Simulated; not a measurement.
# Si₂H₇ radical: a reaction over two bond lengths

Aim: map the energy of the system H₆Si₂ + H, spin multiplicity 2 over two coordinates, and find its wells, ridges and stiffness.

The runs use an electronic-structure code; UKS PBE0-D4/def2-SVP.

## Step 1: Reference run: Si₂H₇ radical, relaxed

File input.yaml:

```yaml
crystal:
  periodic: [false, false, false]
  atoms:
    - { symbol: H, position_ang: [-1.592598, 0.406555, 1.305559] }
    - { symbol: Si, position_ang: [0.09492, -0.302434, 0.888242] }
    - { symbol: Si, position_ang: [0.656759, 0.070053, -1.354985] }
    - { symbol: H, position_ang: [-2.454876, 0.731329, 1.62701] }
    - { symbol: H, position_ang: [1.028454, 0.371878, 1.861346] }
    - { symbol: H, position_ang: [-0.031431, -1.762654, 1.241217] }
    - { symbol: H, position_ang: [0.708852, 1.552788, -1.608649] }
    - { symbol: H, position_ang: [1.991249, -0.528521, -1.724153] }
    - { symbol: H, position_ang: [-0.401229, -0.538894, -2.235486] }
magnetization:
  spin_polarized: true
  initial_magnetization: 1
basis:
  gaussian: { orbitals: def2-SVP }
hamiltonian:
  xc: pbe0
  dispersion: d4
output:
  forces: true
relax:
  f_tol: 0.02
  max_steps: 120
  constraints: [{ distance: [0, 3] }, { distance: [0, 1] }]
  escape_saddle: false
```

Command:

```sh
dft run input.yaml --threads 1 --pin off --max-ram 2560MiB --backend cpu --events-out ev --progress --plain --runs-dir out
```

Log:

```text
Warning: RAYON_NUM_THREADS=1 ignored (pool sized by the plan → 1); use --threads N
The last accepted step is kept in <dir> (removed where the run ends without a failure and the disk answers)
Engine: dft, x86_64-unknown-linux-gnu
Functional definition: PBE0
  parameter a = 0.25
  parameter kappa = 0.804
  parameter beta = 0.06672455060314922
  exchange = (1 - a)*pbe_x(kappa = kappa, mu = beta*pi^2/3) + a*exact_x
  correlation = pbe_c(beta = beta)
733 factors; integrals over basis functions are off by at most 2.5e-4 eV
mean field evaluation 1: about -15854.1331 eV, gradient 5.7e0 eV
mean field evaluation 2: about -15854.4075 eV, gradient 1.6e0 eV
mean field evaluation 4: about -15854.4362 eV, gradient 2.7e-1 eV
mean field evaluation 8: about -15854.4357 eV, gradient 6.9e-3 eV
mean field -15854.43566925 eV, -582.6397643225 hartree, gradient 5.3e-5 eV, S^2 0.760509; 0 other end points of the search recorded, 0 dependent functions left out
the calculation of the forces begins
reference -15854.43569839 eV, -582.6397653933 hartree; 18, 17 occupied and 53, 54 virtual orbitals, 733 factors
relax step   1: F+E_penalty+E_count = -15854.58230713 eV  Δ(F+E_penalty+E_count) = +0.000e0 eV  max|allowed force component| = 1.887e-1 eV/Å  Δτ_max = 0.0000 Å  (24 SCF iters, accepted)
  distance H 0 - H 3 held at 0.975875 Å   reaction = +1.5224e0 eV/Å
  distance H 0 - Si 1 held at 1.877375 Å   reaction = -1.9991e-1 eV/Å
these checks for a lower state are left out or cut short: starts, cluster_reference, orbital_swaps, neighbouring_geometries, increment
733 factors; integrals over basis functions are off by at most 2.5e-4 eV
mean field evaluation 16: about -15854.4419 eV, gradient 3.9e-1 eV
mean field -15854.44104980 eV, -582.6399620539 hartree, gradient 1.8e-5 eV, S^2 0.760503; 0 other end points of the search recorded, 0 dependent functions left out
the calculation of the forces begins
reference -15854.44107890 eV, -582.6399631234 hartree; 18, 17 occupied and 53, 54 virtual orbitals, 733 factors
relax step   2: F+E_penalty+E_count = -15854.58788633 eV  Δ(F+E_penalty+E_count) = -5.579e-3 eV  max|allowed force component| = 4.474e-2 eV/Å  Δτ_max = 0.0178 Å  (24 SCF iters, accepted)
  distance H 0 - H 3 held at 0.975875 Å   reaction = +1.5411e0 eV/Å
  distance H 0 - Si 1 held at 1.877375 Å   reaction = -1.4338e-1 eV/Å
these checks for a lower state are left out or cut short: starts, cluster_reference, orbital_swaps, neighbouring_geometries, increment
733 factors; integrals over basis functions are off by at most 2.5e-4 eV
mean field -15854.44140932 eV, -582.6399752662 hartree, gradient 1.3e-5 eV, S^2 0.760508; 0 other end points of the search recorded, 0 dependent functions left out
the calculation of the forces begins
reference -15854.44143842 eV, -582.6399763355 hartree; 18, 17 occupied and 53, 54 virtual orbitals, 733 factors
relax step   3: F+E_penalty+E_count = -15854.58823281 eV  Δ(F+E_penalty+E_count) = -3.465e-4 eV  max|allowed force component| = 4.785e-3 eV/Å  Δτ_max = 0.0079 Å  (22 SCF iters, accepted)
  distance H 0 - H 3 held at 0.975875 Å   reaction = +1.5509e0 eV/Å
  distance H 0 - Si 1 held at 1.877375 Å   reaction = -1.2404e-1 eV/Å
733 factors; integrals over basis functions are off by at most 2.5e-4 eV
mean field evaluation 32: about -15854.4418 eV, gradient 2.6e-1 eV
mean field -15854.44140932 eV, -582.6399752662 hartree, gradient 1.3e-5 eV, S^2 0.760508; 1 other end points of the search recorded, 0 dependent functions left out
the calculation of the forces begins
reference -15854.44143842 eV, -582.6399763355 hartree; 18, 17 occupied and 53, 54 virtual orbitals, 733 factors
Total energy: -15854.58826190 eV, -582.6453719991 hartree
Atom 0 at    -1.586904     0.406813     1.297241 Å, force    -1.485267     0.572597     0.520758 eV/Å
Atom 1 at     0.101102    -0.306445     0.889278 Å, force     0.110720    -0.049546    -0.022365 eV/Å
Atom 2 at     0.650992     0.071113    -1.349199 Å, force     0.002562     0.000276    -0.001764 eV/Å
Atom 3 at    -2.450776     0.736714     1.609046 Å, force     1.372224    -0.522622    -0.497512 eV/Å
Atom 4 at     1.030753     0.363547     1.850937 Å, force     0.002789     0.001532    -0.000542 eV/Å
Atom 5 at    -0.022647    -1.756843     1.234161 Å, force    -0.000229    -0.002824    -0.001412 eV/Å
Atom 6 at     0.700720     1.543823    -1.598507 Å, force    -0.002465     0.004268     0.002299 eV/Å
Atom 7 at     1.976539    -0.522443    -1.711400 Å, force     0.004452    -0.001108    -0.000970 eV/Å
Atom 8 at    -0.399680    -0.536179    -2.221456 Å, force    -0.004785    -0.002574     0.001508 eV/Å
Dipole moment:     0.057946    -0.019174    -0.032446 e Å
```

Run time: 8.2 s. Hardware: 1 thread of Intel Xeon 6975P-C (Granite Rapids), shared host; peak memory 0.19 GiB.

Relaxation path:

| step | energy from step 1 (eV) | largest force component (eV/Å) |
| --- | --- | --- |
| 1 | 0.0000 | 0.1887 |
| 2 | -0.0056 | 0.0447 |
| 3 | -0.0059 | 0.0048 |

Distances of close pairs at the start and the end, largest changes first:

| bond | before (Å) | after (Å) | change (Å) |
| --- | --- | --- | --- |
| Si2–H5 | 1.508 | 1.496 | -0.012 |
| Si2–H6 | 1.508 | 1.496 | -0.012 |
| Si3–H8 | 1.508 | 1.497 | -0.012 |
| Si3–H7 | 1.505 | 1.494 | -0.011 |
| Si3–H9 | 1.505 | 1.495 | -0.011 |
| Si2–Si3 | 2.342 | 2.336 | -0.007 |

## Step 2: The grid

- distance H1–H4 (bond that forms): 12 values from 0.666 to 1.866 Å
- distance H1–Si2 (bond that breaks): 12 values from 1.278 to 3.078 Å

Relaxed at each point: all other coordinates. Energies count from a guessed transition structure relaxed with its forming and breaking bonds held. Points are written as (first, second).

Below, 3 of the grid's runs; all are launched alike.

## Step 3: Grid point (1.114 Å, 2.487 Å)

File input.yaml:

```yaml
crystal:
  periodic: [false, false, false]
  atoms:
    - { symbol: H, position_ang: [-1.910467, 0.54062, 1.399966] }
    - { symbol: Si, position_ang: [0.324028, -0.410144, 0.863078] }
    - { symbol: Si, position_ang: [0.719505, 0.048237, -1.386283] }
    - { symbol: H, position_ang: [-2.904721, 0.941044, 1.703472] }
    - { symbol: H, position_ang: [1.22861, 0.280244, 1.832582] }
    - { symbol: H, position_ang: [0.149507, -1.854304, 1.207797] }
    - { symbol: H, position_ang: [0.719453, 1.528579, -1.588109] }
    - { symbol: H, position_ang: [2.040073, -0.505757, -1.825263] }
    - { symbol: H, position_ang: [-0.365891, -0.568419, -2.207137] }
magnetization:
  spin_polarized: true
  initial_magnetization: 1
basis:
  gaussian: { orbitals: def2-SVP }
hamiltonian:
  xc: pbe0
  dispersion: d4
output:
  forces: true
relax:
  f_tol: 0.02
  max_steps: 50
  escape_saddle: false
  constraints: [{ distance: [0, 3] }, { distance: [0, 1] }]
```

Command:

```sh
dft run input.yaml --threads 1 --pin off --max-ram 2560MiB --backend cpu --events-out ev --progress --plain --runs-dir out
```

Log:

```text
Warning: RAYON_NUM_THREADS=1 ignored (pool sized by the plan → 1); use --threads N
[... 8 set-up lines as earlier in the session ...]
731 factors; integrals over basis functions are off by at most 3.4e-4 eV
mean field evaluation 1: about -15853.5509 eV, gradient 5.7e0 eV
mean field evaluation 2: about -15853.8181 eV, gradient 1.9e0 eV
mean field evaluation 4: about -15853.8552 eV, gradient 2.3e-1 eV
mean field evaluation 8: about -15853.8551 eV, gradient 1.6e-2 eV
mean field evaluation 16: about -15853.8551 eV, gradient 2.9e-5 eV
mean field -15853.85514588 eV, -582.6184304822 hartree, gradient 2.9e-5 eV, S^2 0.760886; 0 other end points of the search recorded, 0 dependent functions left out
the calculation of the forces begins
reference -15853.85517431 eV, -582.6184315268 hartree; 18, 17 occupied and 53, 54 virtual orbitals, 731 factors
relax step   1: F+E_penalty+E_count = -15853.99793910 eV  Δ(F+E_penalty+E_count) = +0.000e0 eV  max|allowed force component| = 3.535e-2 eV/Å  Δτ_max = 0.0000 Å  (26 SCF iters, accepted)
  distance H 0 - H 3 held at 1.114000 Å   reaction = +4.1067e0 eV/Å
  distance H 0 - Si 1 held at 2.487000 Å   reaction = +3.5603e-1 eV/Å
these checks for a lower state are left out or cut short: starts, cluster_reference, orbital_swaps, neighbouring_geometries, increment
731 factors; integrals over basis functions are off by at most 3.4e-4 eV
mean field -15853.85649286 eV, -582.6184799826 hartree, gradient 1.8e-5 eV, S^2 0.760822; 0 other end points of the search recorded, 0 dependent functions left out
the calculation of the forces begins
reference -15853.85652121 eV, -582.6184810244 hartree; 18, 17 occupied and 53, 54 virtual orbitals, 731 factors
relax step   2: F+E_penalty+E_count = -15853.99915657 eV  Δ(F+E_penalty+E_count) = -1.217e-3 eV  max|allowed force component| = 2.151e-2 eV/Å  Δτ_max = 0.0210 Å  (26 SCF iters, accepted)
  distance H 0 - H 3 held at 1.114000 Å   reaction = +4.0813e0 eV/Å
  distance H 0 - Si 1 held at 2.487000 Å   reaction = +2.9108e-1 eV/Å
these checks for a lower state are left out or cut short: starts, cluster_reference, orbital_swaps, neighbouring_geometries, increment
731 factors; integrals over basis functions are off by at most 3.4e-4 eV
mean field -15853.85666819 eV, -582.6184864262 hartree, gradient 2.1e-5 eV, S^2 0.760841; 0 other end points of the search recorded, 0 dependent functions left out
the calculation of the forces begins
reference -15853.85669656 eV, -582.6184874684 hartree; 18, 17 occupied and 53, 54 virtual orbitals, 731 factors
relax step   3: F+E_penalty+E_count = -15853.99941057 eV  Δ(F+E_penalty+E_count) = -2.540e-4 eV  max|allowed force component| = 8.088e-3 eV/Å  Δτ_max = 0.0088 Å  (23 SCF iters, accepted)
  distance H 0 - H 3 held at 1.114000 Å   reaction = +4.0852e0 eV/Å
  distance H 0 - Si 1 held at 2.487000 Å   reaction = +3.0341e-1 eV/Å
731 factors; integrals over basis functions are off by at most 3.4e-4 eV
mean field evaluation 32: about -15853.8473 eV, gradient 8.8e-1 eV
mean field -15853.85666820 eV, -582.6184864262 hartree, gradient 2.1e-5 eV, S^2 0.760841; 1 other end points of the search recorded, 0 dependent functions left out
the calculation of the forces begins
reference -15853.85669656 eV, -582.6184874684 hartree; 18, 17 occupied and 53, 54 virtual orbitals, 731 factors
Total energy: -15853.99943893 eV, -582.6237331538 hartree
Atom 0 at    -1.917540     0.548258     1.393763 Å, force    -3.378306     1.348786     1.035674 eV/Å
Atom 1 at     0.317145    -0.409361     0.870014 Å, force    -0.271838     0.113308     0.071986 eV/Å
Atom 2 at     0.720578     0.045663    -1.379891 Å, force    -0.003189     0.003266    -0.005013 eV/Å
Atom 3 at    -2.913227     0.947993     1.693457 Å, force     3.651015    -1.463763    -1.104205 eV/Å
Atom 4 at     1.239259     0.267331     1.831365 Å, force     0.002739     0.000489    -0.001495 eV/Å
Atom 5 at     0.167154    -1.856668     1.209463 Å, force     0.001896    -0.001618    -0.002198 eV/Å
Atom 6 at     0.716042     1.526064    -1.580482 Å, force     0.000008     0.000394     0.001597 eV/Å
Atom 7 at     2.037667    -0.499994    -1.838563 Å, force    -0.001920     0.000563     0.002595 eV/Å
Atom 8 at    -0.366980    -0.569186    -2.199023 Å, force    -0.000405    -0.001427     0.001058 eV/Å
Dipole moment:     0.118259    -0.040473    -0.063052 e Å
```

Wall time 7.6 s (1 thread of Intel Xeon 6975P-C (Granite Rapids), shared host); peak memory 0.18 GiB.

Step by step:

| step | energy from step 1 (eV) | largest force component (eV/Å) |
| --- | --- | --- |
| 1 | 0.0000 | 0.0353 |
| 2 | -0.0012 | 0.0215 |
| 3 | -0.0015 | 0.0081 |

Close pairs (by a distance rule), those that changed most:

| bond | before (Å) | after (Å) | change (Å) |
| --- | --- | --- | --- |
| Si2–Si3 | 2.329 | 2.331 | +0.001 |
| Si2–H6 | 1.495 | 1.494 | -0.001 |
| Si2–H5 | 1.495 | 1.494 | -0.001 |
| Si3–H8 | 1.498 | 1.498 | -0.000 |
| Si3–H9 | 1.494 | 1.494 | -0.000 |
| Si3–H7 | 1.494 | 1.494 | -0.000 |

Energy on the map's scale: 14 kcal/mol.

## Step 4: Grid point (0.666 Å, 1.368 Å)

File input.yaml:

```yaml
crystal:
  periodic: [false, false, false]
  atoms:
    - { symbol: H, position_ang: [-1.448492, 0.293019, 1.481322] }
    - { symbol: Si, position_ang: [-0.356591, -0.035281, 0.725415] }
    - { symbol: Si, position_ang: [0.711339, 0.051316, -1.383206] }
    - { symbol: H, position_ang: [-1.796047, 0.300027, 2.0494] }
    - { symbol: H, position_ang: [0.574859, 0.581206, 1.723449] }
    - { symbol: H, position_ang: [-0.46895, -1.478521, 1.110332] }
    - { symbol: H, position_ang: [0.889287, 1.479344, -1.794056] }
    - { symbol: H, position_ang: [2.058854, -0.599303, -1.499908] }
    - { symbol: H, position_ang: [-0.164158, -0.591709, -2.412645] }
magnetization:
  spin_polarized: true
  initial_magnetization: 1
basis:
  gaussian: { orbitals: def2-SVP }
hamiltonian:
  xc: pbe0
  dispersion: d4
output:
  forces: true
relax:
  f_tol: 0.02
  max_steps: 50
  escape_saddle: false
  constraints: [{ distance: [0, 3] }, { distance: [0, 1] }]
```

Command:

```sh
dft run input.yaml --threads 1 --pin off --max-ram 2560MiB --backend cpu --events-out ev --progress --plain --runs-dir out
```

Log:

```text
Warning: RAYON_NUM_THREADS=1 ignored (pool sized by the plan → 1); use --threads N
[... 8 set-up lines as earlier in the session ...]
730 factors; integrals over basis functions are off by at most 2.1e-4 eV
mean field evaluation 1: about -15852.1361 eV, gradient 7.0e0 eV
mean field evaluation 2: about -15852.5267 eV, gradient 2.3e0 eV
mean field evaluation 4: about -15852.5712 eV, gradient 1.7e-1 eV
mean field evaluation 8: about -15852.5704 eV, gradient 6.0e-3 eV
mean field -15852.57035309 eV, -582.5712152181 hartree, gradient 4.4e-5 eV, S^2 0.755782; 0 other end points of the search recorded, 0 dependent functions left out
the calculation of the forces begins
reference -15852.57038156 eV, -582.5712162643 hartree; 18, 17 occupied and 53, 54 virtual orbitals, 730 factors
relax step   1: F+E_penalty+E_count = -15852.69097852 eV  Δ(F+E_penalty+E_count) = +0.000e0 eV  max|allowed force component| = 2.856e-1 eV/Å  Δτ_max = 0.0000 Å  (24 SCF iters, accepted)
  distance H 0 - H 3 held at 0.666000 Å   reaction = -7.3840e0 eV/Å
  distance H 0 - Si 1 held at 1.368000 Å   reaction = -7.1625e0 eV/Å
these checks for a lower state are left out or cut short: starts, cluster_reference, orbital_swaps, neighbouring_geometries, increment
730 factors; integrals over basis functions are off by at most 2.1e-4 eV
mean field evaluation 16: about -15852.5801 eV, gradient 9.3e-3 eV
mean field -15852.57915835 eV, -582.5715388051 hartree, gradient 2.2e-5 eV, S^2 0.755578; 0 other end points of the search recorded, 0 dependent functions left out
the calculation of the forces begins
reference -15852.57918692 eV, -582.5715398552 hartree; 18, 17 occupied and 53, 54 virtual orbitals, 730 factors
relax step   2: F+E_penalty+E_count = -15852.69983801 eV  Δ(F+E_penalty+E_count) = -8.859e-3 eV  max|allowed force component| = 1.473e-1 eV/Å  Δτ_max = 0.0495 Å  (23 SCF iters, accepted)
  distance H 0 - H 3 held at 0.666000 Å   reaction = -7.4483e0 eV/Å
  distance H 0 - Si 1 held at 1.368000 Å   reaction = -7.0601e0 eV/Å
these checks for a lower state are left out or cut short: starts, cluster_reference, orbital_swaps, neighbouring_geometries, increment
730 factors; integrals over basis functions are off by at most 2.1e-4 eV
mean field -15852.58320710 eV, -582.5716875942 hartree, gradient 1.4e-5 eV, S^2 0.755637; 0 other end points of the search recorded, 0 dependent functions left out
the calculation of the forces begins
reference -15852.58323563 eV, -582.5716886425 hartree; 18, 17 occupied and 53, 54 virtual orbitals, 730 factors
relax step   3: F+E_penalty+E_count = -15852.70388110 eV  Δ(F+E_penalty+E_count) = -4.043e-3 eV  max|allowed force component| = 1.239e-1 eV/Å  Δτ_max = 0.0191 Å  (24 SCF iters, accepted)
  distance H 0 - H 3 held at 0.666000 Å   reaction = -7.4224e0 eV/Å
  distance H 0 - Si 1 held at 1.368000 Å   reaction = -7.0819e0 eV/Å
these checks for a lower state are left out or cut short: starts, cluster_reference, orbital_swaps, neighbouring_geometries, increment
730 factors; integrals over basis functions are off by at most 2.1e-4 eV
mean field -15852.58683679 eV, -582.5718209826 hartree, gradient 1.7e-5 eV, S^2 0.755629; 0 other end points of the search recorded, 0 dependent functions left out
the calculation of the forces begins
reference -15852.58686536 eV, -582.5718220327 hartree; 18, 17 occupied and 53, 54 virtual orbitals, 730 factors
relax step   4: F+E_penalty+E_count = -15852.70725731 eV  Δ(F+E_penalty+E_count) = -3.376e-3 eV  max|allowed force component| = 1.073e-1 eV/Å  Δτ_max = 0.0124 Å  (25 SCF iters, accepted)
  distance H 0 - H 3 held at 0.666000 Å   reaction = -7.4523e0 eV/Å
  distance H 0 - Si 1 held at 1.368000 Å   reaction = -7.0771e0 eV/Å
these checks for a lower state are left out or cut short: starts, cluster_reference, orbital_swaps, neighbouring_geometries, increment
730 factors; integrals over basis functions are off by at most 2.7e-4 eV
mean field evaluation 32: about -15852.5904 eV, gradient 1.4e-2 eV
mean field -15852.59035285 eV, -582.5719501957 hartree, gradient 1.1e-5 eV, S^2 0.755643; 0 other end points of the search recorded, 0 dependent functions left out
the calculation of the forces begins
reference -15852.59038154 eV, -582.5719512500 hartree; 18, 17 occupied and 53, 54 virtual orbitals, 730 factors
relax step   5: F+E_penalty+E_count = -15852.71113322 eV  Δ(F+E_penalty+E_count) = -3.876e-3 eV  max|allowed force component| = 5.718e-2 eV/Å  Δτ_max = 0.0489 Å  (24 SCF iters, accepted)
  distance H 0 - H 3 held at 0.666000 Å   reaction = -7.5305e0 eV/Å
  distance H 0 - Si 1 held at 1.368000 Å   reaction = -6.9326e0 eV/Å
these checks for a lower state are left out or cut short: starts, cluster_reference, orbital_swaps, neighbouring_geometries, increment
730 factors; integrals over basis functions are off by at most 2.7e-4 eV
mean field -15852.59231075 eV, -582.5720221472 hartree, gradient 1.4e-5 eV, S^2 0.755665; 0 other end points of the search recorded, 0 dependent functions left out
the calculation of the forces begins
reference -15852.59233932 eV, -582.5720231971 hartree; 18, 17 occupied and 53, 54 virtual orbitals, 730 factors
relax step   6: F+E_penalty+E_count = -15852.71293445 eV  Δ(F+E_penalty+E_count) = -1.801e-3 eV  max|allowed force component| = 8.072e-3 eV/Å  Δτ_max = 0.0267 Å  (24 SCF iters, accepted)
  distance H 0 - H 3 held at 0.666000 Å   reaction = -7.4325e0 eV/Å
  distance H 0 - Si 1 held at 1.368000 Å   reaction = -6.9296e0 eV/Å
730 factors; integrals over basis functions are off by at most 2.7e-4 eV
mean field -15852.59231075 eV, -582.5720221472 hartree, gradient 1.4e-5 eV, S^2 0.755665; 1 other end points of the search recorded, 0 dependent functions left out
the calculation of the forces begins
reference -15852.59233932 eV, -582.5720231971 hartree; 18, 17 occupied and 53, 54 virtual orbitals, 730 factors
Total energy: -15852.71296302 eV, -582.5764560363 hartree
Atom 0 at    -1.461450     0.317198     1.423110 Å, force    -2.732758     2.366614    -3.291813 eV/Å
Atom 1 at    -0.338776    -0.045961     0.730908 Å, force     5.680653    -1.836035    -3.507493 eV/Å
Atom 2 at     0.716614     0.053111    -1.398150 Å, force    -0.002392     0.000594     0.002115 eV/Å
Atom 3 at    -1.726712     0.270276     2.032200 Å, force    -2.958448    -0.525259     6.799639 eV/Å
Atom 4 at     0.555092     0.592679     1.748798 Å, force     0.008072     0.000926     0.000286 eV/Å
Atom 5 at    -0.496323    -1.480494     1.131229 Å, force     0.004157    -0.006665    -0.002038 eV/Å
Atom 6 at     0.874858     1.493068    -1.776272 Å, force     0.000217    -0.002859    -0.003957 eV/Å
Atom 7 at     2.063815    -0.603747    -1.491798 Å, force    -0.002703    -0.000218     0.005472 eV/Å
Atom 8 at    -0.187017    -0.596033    -2.399923 Å, force     0.003202     0.002904    -0.002212 eV/Å
Dipole moment:    -0.250034     0.064638     0.208593 e Å
```

Run time: 15 s. Hardware: 1 thread of Intel Xeon 6975P-C (Granite Rapids), shared host; peak memory 0.18 GiB.

Step by step:

| step | energy from step 1 (eV) | largest force component (eV/Å) |
| --- | --- | --- |
| 1 | 0.0000 | 0.2856 |
| 2 | -0.0089 | 0.1473 |
| 3 | -0.0129 | 0.1239 |
| 4 | -0.0163 | 0.1073 |
| 5 | -0.0202 | 0.0572 |
| 6 | -0.0220 | 0.0081 |

Close pairs (by a distance rule), those that changed most:

| bond | before (Å) | after (Å) | change (Å) |
| --- | --- | --- | --- |
| Si2–Si3 | 2.365 | 2.378 | +0.013 |
| Si3–H8 | 1.501 | 1.502 | +0.001 |
| Si3–H7 | 1.497 | 1.497 | +0.001 |
| Si3–H9 | 1.497 | 1.497 | +0.001 |
| Si2–H6 | 1.498 | 1.498 | -0.000 |
| Si2–H5 | 1.498 | 1.498 | -0.000 |
| H1–Si2 | 1.368 | 1.368 | -0.000 |
| H1–H4 | 0.666 | 0.666 | +0.000 |

That is 43 kcal/mol from the zero.

(Continued in part 2 of 2.)
